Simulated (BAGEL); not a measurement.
# One shape, several levels: C3H6O (propylene oxide)

We compute a comparison of 6 runs (HF/STO-3G, HF/3-21G, B3LYP/6-31G*, PBE0/def2-SVP, RI-MP2/3-21G) of C3H6O (propylene oxide). 

The calculation is run with BAGEL 1.2.2.

4 further runs of the same task are left out: 3 that didn't finish, 1 set aside as unsound or not needed.

**1. Starting point**

C3H6O: 10 atoms, total charge 0, spin state singlet. SMILES: `CC1CO1`. The shape is that of a PBE0-D4/def2-TZVP optimisation.

Bond lengths: C1–C2 1.495 Å, C2–C3 1.459 Å, C2–O4 1.420 Å, C3–O4 1.418 Å, C1–H5 1.091 Å, C1–H6 1.093 Å, C1–H7 1.093 Å, C2–H8 1.090 Å, C3–H9 1.088 Å, C3–H10 1.087 Å. Some angles: C1–C2–C3 122.2°, C1–C2–O4 116.7°, C3–C2–O4 59.0°, C2–C3–O4 59.1°, C2–O4–C3 61.9°, C1–C2–H8 115.7°, C3–C2–H8 117.1°, O4–C2–H8 113.3°, C2–C1–H5 110.5°, C2–C1–H6 110.6°.

**2. The energy at HF/STO-3G (run 1)**

Contents of hf.json:

```json
{ "bagel" : [

{
  "title" : "molecule",
  "basis" : "sto-3g",
  "df_basis" : "qzvpp-jkfit",
  "angstrom" : true,
  "geometry" : [
    { "atom" : "C", "xyz" : [       0.210800,       0.403200,      -1.162600 ] },
    { "atom" : "C", "xyz" : [       0.448800,      -0.233800,       0.169000 ] },
    { "atom" : "C", "xyz" : [      -0.546800,      -0.202400,       1.234900 ] },
    { "atom" : "O", "xyz" : [      -0.330600,      -1.380700,       0.475800 ] },
    { "atom" : "H", "xyz" : [      -0.858600,       0.462700,      -1.372600 ] },
    { "atom" : "H", "xyz" : [       0.629100,       1.412900,      -1.185300 ] },
    { "atom" : "H", "xyz" : [       0.685000,      -0.176600,      -1.958300 ] },
    { "atom" : "H", "xyz" : [       1.492600,      -0.328400,       0.468200 ] },
    { "atom" : "H", "xyz" : [      -1.496300,       0.297800,       1.056000 ] },
    { "atom" : "H", "xyz" : [      -0.234000,      -0.254600,       2.274900 ] }
  ]
},

{ "title" : "hf", "df" : false },

{ "title" : "print", "file" : "orbitals.molden", "orbitals" : true }

]}
```

Launch:

```console
$ BAGEL_NUM_THREADS=1 BAGEL hf.json > hf.out
```

Log:

```text
* using 1 threads per process

  ===============================================================
  ===============================================================

  *** Geometry ***

  { "atom" : "C", "xyz" : [      0.398354,      0.761938,     -2.196996 ] },
  { "atom" : "C", "xyz" : [      0.848109,     -0.441818,      0.319364 ] },
  { "atom" : "C", "xyz" : [     -1.033302,     -0.382481,      2.333623 ] },
  { "atom" : "O", "xyz" : [     -0.624743,     -2.609145,      0.899132 ] },
  { "atom" : "H", "xyz" : [     -1.622519,      0.874376,     -2.593838 ] },
  { "atom" : "H", "xyz" : [      1.188827,      2.669994,     -2.239892 ] },
  { "atom" : "H", "xyz" : [      1.294462,     -0.333726,     -3.700651 ] },
  { "atom" : "H", "xyz" : [      2.820605,     -0.620586,      0.884770 ] },
  { "atom" : "H", "xyz" : [     -2.827597,      0.562760,      1.995551 ] },
  { "atom" : "H", "xyz" : [     -0.442196,     -0.481124,      4.298938 ] },

  Number of auxiliary basis functions:      410

  Since a DF basis is specified, we compute 2- and 3-index integrals:
    o Being stored without compression. Storage requirement is 0.002 GB

  Number of basis functions:       26
  Number of electrons      :       32

    * METHOD: MOLECULE                             0.12

  *** RHF ***

  === Nuclear Repulsion ===
   125.3914820886

      * DIIS with orbital gradients will be used.

  === RHF iteration (sto-3g) ===
      0       -189.15331802          0.03420399           0.05
      1       -189.48946056          0.00785330           0.05
      2       -189.51161604          0.00151020           0.05
      3       -189.51240503          0.00032289           0.05
      4       -189.51244241          0.00012710           0.05
      5       -189.51244911          0.00004111           0.05
      6       -189.51244982          0.00001277           0.05
      7       -189.51244988          0.00000321           0.05
      8       -189.51244989          0.00000062           0.05
      9       -189.51244989          0.00000016           0.05
     10       -189.51244989          0.00000005           0.04
     11       -189.51244989          0.00000002           0.04
     12       -189.51244989          0.00000001           0.04
    * SCF iteration converged.

    * Permanent dipole moment:
           (   -0.147286,    -0.570418,    -0.024506) a.u.

    * METHOD: HF                                   0.69

    * METHOD: PRINT                                0.00

  ===============================================================
```

It took 0.95 s on 1 thread of Arm Neoverse V1, shared host.

**3. A single-point energy at HF/3-21G (run 2)**

Contents of job.json:

```json
{ "bagel": [

{
  "title": "molecule",
  "basis": "3-21g",
  "df_basis": "qzvpp-jkfit",
  "geometry": [
    { "atom": "C", "xyz": [  0.39835427,  0.76193757, -2.19699559 ] },
    { "atom": "C", "xyz": [  0.84810908, -0.44181797,  0.31936372 ] },
    { "atom": "C", "xyz": [ -1.03330224, -0.38248057,  2.33362279 ] },
    { "atom": "O", "xyz": [ -0.62474346, -2.60914486,  0.89913169 ] },
    { "atom": "H", "xyz": [ -1.62251885,  0.87437628, -2.59383808 ] },
    { "atom": "H", "xyz": [  1.18882671,  2.66999404, -2.23989238 ] },
    { "atom": "H", "xyz": [  1.29446240, -0.33372563, -3.70065067 ] },
    { "atom": "H", "xyz": [  2.82060521, -0.62058606,  0.88476977 ] },
    { "atom": "H", "xyz": [ -2.82759720,  0.56276044,  1.99555079 ] },
    { "atom": "H", "xyz": [ -0.44219591, -0.48112427,  4.29893796 ] }
  ]
},
{
  "title": "hf",
  "df": false
},
{
  "title": "print",
  "file": "orbitals.molden",
  "orbitals": true
}

]}
```

Launch:

```console
$ BAGEL_NUM_THREADS=1 BAGEL job.json > job.out
```

Log:

```text
* using 1 threads per process

  ===============================================================
  ===============================================================

  *** Geometry ***

  { "atom" : "C", "xyz" : [      0.398354,      0.761938,     -2.196996 ] },
  { "atom" : "C", "xyz" : [      0.848109,     -0.441818,      0.319364 ] },
  { "atom" : "C", "xyz" : [     -1.033302,     -0.382481,      2.333623 ] },
  { "atom" : "O", "xyz" : [     -0.624743,     -2.609145,      0.899132 ] },
  { "atom" : "H", "xyz" : [     -1.622519,      0.874376,     -2.593838 ] },
  { "atom" : "H", "xyz" : [      1.188827,      2.669994,     -2.239892 ] },
  { "atom" : "H", "xyz" : [      1.294462,     -0.333726,     -3.700651 ] },
  { "atom" : "H", "xyz" : [      2.820605,     -0.620586,      0.884770 ] },
  { "atom" : "H", "xyz" : [     -2.827597,      0.562760,      1.995551 ] },
  { "atom" : "H", "xyz" : [     -0.442196,     -0.481124,      4.298938 ] },

  Number of auxiliary basis functions:      410

  Since a DF basis is specified, we compute 2- and 3-index integrals:
    o Being stored without compression. Storage requirement is 0.008 GB

  Number of basis functions:       48
  Number of electrons      :       32

    * METHOD: MOLECULE                             0.12

  *** RHF ***

  === Nuclear Repulsion ===
   125.3914822519

      * DIIS with orbital gradients will be used.

  === RHF iteration (3-21g) ===
      0       -179.05483044          0.08620213           0.06
      1       -184.71047273          0.14565482           0.06
      2       -190.44091956          0.04186058           0.06
      3       -190.76657975          0.01397151           0.06
      4       -190.81799196          0.00432687           0.06
      5       -190.82339182          0.00133348           0.06
      6       -190.82379499          0.00035914           0.05
      7       -190.82384723          0.00009826           0.05
      8       -190.82385143          0.00003844           0.05
      9       -190.82385203          0.00001415           0.05
     10       -190.82385212          0.00000511           0.05
     11       -190.82385214          0.00000197           0.05
     12       -190.82385214          0.00000073           0.05
     13       -190.82385214          0.00000025           0.05
     14       -190.82385214          0.00000008           0.05
     15       -190.82385214          0.00000003           0.05
     16       -190.82385214          0.00000001           0.05
     17       -190.82385214          0.00000001           0.05
    * SCF iteration converged.

    * Permanent dipole moment:
           (   -0.243192,    -0.980550,    -0.095163) a.u.

    * METHOD: HF                                   1.01

    * METHOD: PRINT                                0.01

  ===============================================================
```

Wall time 1.3 s (1 thread of Arm Neoverse V1, shared host).

Run 3 isn't shown in full; the table further down has it.

**4. The energy at B3LYP/6-31G(d) (density fitting with qzvpp-jkfit, Cartesian functions) (run 4)**

Contents of dft.json:

```json
{ "bagel" : [

{
  "title" : "molecule",
  "basis" : "6-31gs.json",
  "df_basis" : "qzvpp-jkfit",
  "angstrom" : true,
  "cartesian" : true,
  "geometry" : [
    { "atom" : "C", "xyz" : [    0.210800,    0.403200,   -1.162600 ] },
    { "atom" : "C", "xyz" : [    0.448800,   -0.233800,    0.169000 ] },
    { "atom" : "C", "xyz" : [   -0.546800,   -0.202400,    1.234900 ] },
    { "atom" : "O", "xyz" : [   -0.330600,   -1.380700,    0.475800 ] },
    { "atom" : "H", "xyz" : [   -0.858600,    0.462700,   -1.372600 ] },
    { "atom" : "H", "xyz" : [    0.629100,    1.412900,   -1.185300 ] },
    { "atom" : "H", "xyz" : [    0.685000,   -0.176600,   -1.958300 ] },
    { "atom" : "H", "xyz" : [    1.492600,   -0.328400,    0.468200 ] },
    { "atom" : "H", "xyz" : [   -1.496300,    0.297800,    1.056000 ] },
    { "atom" : "H", "xyz" : [   -0.234000,   -0.254600,    2.274900 ] }
  ]
},
{ "title" : "ks", "xc_func" : "b3lyp" },
{ "title" : "print", "file" : "orbitals.molden", "orbitals" : true }

]}
```

The basis set 6-31G* is read from a file made from the Basis Set Exchange's data (not shown).

Launch:

```console
$ BAGEL_NUM_THREADS=1 BAGEL dft.json > dft.out
```

Log:

```text
* using 1 threads per process

  ===============================================================
  ===============================================================

  Cartesian basis functions are used
  *** Geometry ***

  { "atom" : "C", "xyz" : [      0.398354,      0.761938,     -2.196996 ] },
  { "atom" : "C", "xyz" : [      0.848109,     -0.441818,      0.319364 ] },
  { "atom" : "C", "xyz" : [     -1.033302,     -0.382481,      2.333623 ] },
  { "atom" : "O", "xyz" : [     -0.624743,     -2.609145,      0.899132 ] },
  { "atom" : "H", "xyz" : [     -1.622519,      0.874376,     -2.593838 ] },
  { "atom" : "H", "xyz" : [      1.188827,      2.669994,     -2.239892 ] },
  { "atom" : "H", "xyz" : [      1.294462,     -0.333726,     -3.700651 ] },
  { "atom" : "H", "xyz" : [      2.820605,     -0.620586,      0.884770 ] },
  { "atom" : "H", "xyz" : [     -2.827597,      0.562760,      1.995551 ] },
  { "atom" : "H", "xyz" : [     -0.442196,     -0.481124,      4.298938 ] },

  Number of auxiliary basis functions:      480

  Since a DF basis is specified, we compute 2- and 3-index integrals:
    o Being stored without compression. Storage requirement is 0.020 GB

  Number of basis functions:       72
  Number of electrons      :       32

    * METHOD: MOLECULE                             0.20

  *** Kohn-Sham DFT ***

    * Removing 19971 points whose weight is below 1.00e-10
    * Grid points: 129089

  === Nuclear Repulsion ===
   125.3914820886

       - DIIS with orbital gradients will be used.

  === KS iteration (b3lyp / 6-31gs.json) ===
      0       -155.54812442          0.15811698           0.31
      1       -135.92511401          0.16040850           0.29
      2       -151.51814960          0.18148335           0.29
      3       -179.45620780          0.12552520           0.29
      4       -186.21675243          0.11804454           0.29
      5       -185.29012074          0.11637596           0.30
      6       -185.38012770          0.11623656           0.29
      7       -122.62015625          0.19172247           0.29
      8       -187.74988114          0.09895311           0.30
      9       -192.46692908          0.04172782           0.29
     10       -192.72744596          0.03074584           0.29
     11       -193.04400237          0.01186895           0.29
     12       -193.09319310          0.00619516           0.29
     13       -193.10584580          0.00268990           0.29
     14       -193.10771291          0.00100443           0.30
     15       -193.10805106          0.00013445           0.29
     16       -193.10805655          0.00006805           0.29
     17       -193.10805814          0.00001669           0.29
     18       -193.10805819          0.00001248           0.29
     19       -193.10805824          0.00000325           0.30
     20       -193.10805824          0.00000134           0.29
     21       -193.10805824          0.00000071           0.29
     22       -193.10805824          0.00000008           0.29
     23       -193.10805824          0.00000005           0.29
     24       -193.10805824          0.00000001           0.30
    * SCF iteration converged.

    * Permanent dipole moment:
           (   -0.188178,    -0.732981,    -0.041125) a.u.

    * METHOD: KS                                   8.01

    * METHOD: PRINT                                0.01

  ===============================================================
```

It took 8.4 s on 1 thread of Arm Neoverse V1, shared host; peak memory 0.42 GiB.

Run 5 isn't shown in full; the table further down has it.

**5. Energy and forces at RI-MP2/3-21G (density fitting with qzvpp-jkfit, cc-pv5z-ri for correlation) (run 6)**

Contents of mp2.json:

```json
{ "bagel": [

{
  "title": "molecule",
  "basis": "3-21g",
  "df_basis": "qzvpp-jkfit",
  "angstrom": "true",
  "geometry": [
    { "atom": "C", "xyz": [    0.210800,    0.403200,   -1.162600 ] },
    { "atom": "C", "xyz": [    0.448800,   -0.233800,    0.169000 ] },
    { "atom": "C", "xyz": [   -0.546800,   -0.202400,    1.234900 ] },
    { "atom": "O", "xyz": [   -0.330600,   -1.380700,    0.475800 ] },
    { "atom": "H", "xyz": [   -0.858600,    0.462700,   -1.372600 ] },
    { "atom": "H", "xyz": [    0.629100,    1.412900,   -1.185300 ] },
    { "atom": "H", "xyz": [    0.685000,   -0.176600,   -1.958300 ] },
    { "atom": "H", "xyz": [    1.492600,   -0.328400,    0.468200 ] },
    { "atom": "H", "xyz": [   -1.496300,    0.297800,    1.056000 ] },
    { "atom": "H", "xyz": [   -0.234000,   -0.254600,    2.274900 ] }
  ]
},
{
  "title": "force",
  "method": [
    { "title": "mp2", "ncore": 4, "aux_basis": "cc-pv5z-ri" }
  ]
}

]}
```

Launch:

```console
$ BAGEL_NUM_THREADS=1 BAGEL mp2.json > mp2.out
```

Log:

```text
* using 1 threads per process

  ===============================================================
  ===============================================================

  *** Geometry ***

  { "atom" : "C", "xyz" : [      0.398354,      0.761938,     -2.196996 ] },
  { "atom" : "C", "xyz" : [      0.848109,     -0.441818,      0.319364 ] },
  { "atom" : "C", "xyz" : [     -1.033302,     -0.382481,      2.333623 ] },
[... 6 lines of this table left out ...]
  { "atom" : "H", "xyz" : [     -0.442196,     -0.481124,      4.298938 ] },

  Number of auxiliary basis functions:      410

  Since a DF basis is specified, we compute 2- and 3-index integrals:
    o Being stored without compression. Storage requirement is 0.008 GB

  Number of basis functions:       48
  Number of electrons      :       32

    * METHOD: MOLECULE                             0.12

  The gradients will be computed analytically.

  *** RHF ***

  === Nuclear Repulsion ===
   125.3914820886

      * DIIS with orbital gradients will be used.

  === RHF iteration (3-21g) ===
      0       -190.73025646          0.02185334           0.02
      1       -190.80150339          0.01182371           0.02
      2       -190.82233211          0.00239899           0.02
[... 9 lines of this table left out ...]
     12       -190.82366129          0.00000001           0.01
    * SCF iteration converged.

    * Permanent dipole moment:
           (   -0.243166,    -0.980464,    -0.095143) a.u.

  === DF-MP2 calculation ===

    * freezing 4 orbitals
  Number of auxiliary basis functions:     1318

  Since a DF basis is specified, we compute 2- and 3-index integrals:
    o Being stored without compression. Storage requirement is 0.024 GB

  Number of basis functions:       48
  Number of electrons      :       32

      MP2 correlation energy:   -0.3889810718

    * Permanent dipole moment: MP2 unrelaxed
           (   -0.232826,    -0.942847,    -0.087423) a.u.

  === Z-vector iteration ===

      0     0.00057268807001           0.00
      1     0.00014554622145           0.00
      2     0.00004775590794           0.00
[... 5 lines of this table left out ...]
      8     0.00000000913414           0.00

    * Permanent dipole moment: MP2 relaxed
           (   -0.197734,    -0.807298,    -0.066245) a.u.

  * Nuclear energy gradient

    o Atom   0
        x         -0.0003767585
        y         -0.0066101603
        z          0.0094105263
    o Atom   1
        x         -0.0462765968
        y         -0.0312659031
        z          0.0132305837
    o Atom   2
        x          0.0242205489
        y         -0.0409114096
        z         -0.0423633182
    o Atom   3
        x          0.0211897853
        y          0.0872056966
        z          0.0201381756
    o Atom   4
        x          0.0026424526
        y          0.0007245177
        z         -0.0005007487
    o Atom   5
        x         -0.0002392642
        y         -0.0018273575
        z         -0.0004675795
    o Atom   6
        x         -0.0002118620
        y          0.0016439277
        z          0.0011378970
    o Atom   7
        x         -0.0000255669
        y         -0.0032037557
        z          0.0009294758
    o Atom   8
        x         -0.0013859841
        y         -0.0022771288
        z         -0.0017220882
    o Atom   9
        x          0.0004632456
        y         -0.0034784271
        z          0.0002070761

    * METHOD: FORCE                                5.02

  ===============================================================
```

Wall time 5.4 s (1 thread of Arm Neoverse V1, shared host); peak memory 0.21 GiB.

**6. All runs side by side**

| run | level | integral approximation | Cartesian functions | energy (Eh) | dipole moment (D) | HOMO energy (eV) | LUMO energy (eV) | wall time |
| --- | --- | --- | --- | --- | --- | --- | --- | --- |
| 1 | HF/STO-3G | none | no | -189.512450 | 1.50 | -9.71 | 12.47 | 0.95 s |
| 2 | HF/3-21G | none | no | -190.823852 | 2.58 | -11.63 | 7.48 | 1.3 s |
| 3 | B3LYP/6-31G* (density fitting with qzvpp-jkfit, spherical functions) | qzvpp-jkfit | no | -193.104475 | 1.93 | -7.14 | 2.91 | 7.2 s |
| 4 | B3LYP/6-31G* (density fitting with qzvpp-jkfit, Cartesian functions) | qzvpp-jkfit | yes | -193.108058 | 1.93 | -7.15 | 2.90 | 8.4 s |
| 5 | PBE0/def2-SVP (density fitting with qzvpp-jkfit) | qzvpp-jkfit | no | -192.742835 | 1.97 | -7.61 | 2.21 | 7.8 s |
| 6 | RI-MP2/3-21G (density fitting with qzvpp-jkfit, cc-pv5z-ri for correlation) | qzvpp-jkfit | no | -191.212642 | 2.12 | – | – | 5.4 s |

**7. Outcome**

| quantity | value |
| --- | --- |
| run 6: total energy | -191.21264 Eh |
| run 6: dipole moment (of the density that the program reports) | 2.12 D |
| run 6: correlation energy (4 core orbitals frozen) | -389.0 mEh |
| run 6: largest force on an atom | 4.730 eV/Å |

What this shows: The dipole moment (its size) runs from 1.50 D (HF/STO-3G) to 2.58 D (HF/3-21G). Over runs 1, 2, 3, 4, 5 the HOMO–LUMO gap runs from 9.81 eV (PBE0/def2-SVP) to 22.18 eV (HF/STO-3G). The two ends differ in method and basis. Totals of different functionals can't be ranked against each other. In run 1 the basis is minimal, so the values are rough. All runs together took 31 s, the longest 8.4 s.
